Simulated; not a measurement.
# Fluorite CdF₂

The numbers are results of PBEsol (plane waves, PAW), not measurements.

Settings: plane-wave cutoff 500 eV, 12×12×1 k mesh (along the axes of the cell as run), gaussian smearing 0.02 eV, scalar-relativistic PAW data made under PBE.

Cell: relaxed at this level.

| Item | Value |
|---|---|
| surface energy of the (111) face | 0.39 J/m² |
| ionisation potential of the slab | 8.24 eV |

The slab of 18 atoms is relaxed and unreconstructed.

Computing time: very roughly 120 core-seconds.

The program is an electronic-structure code.
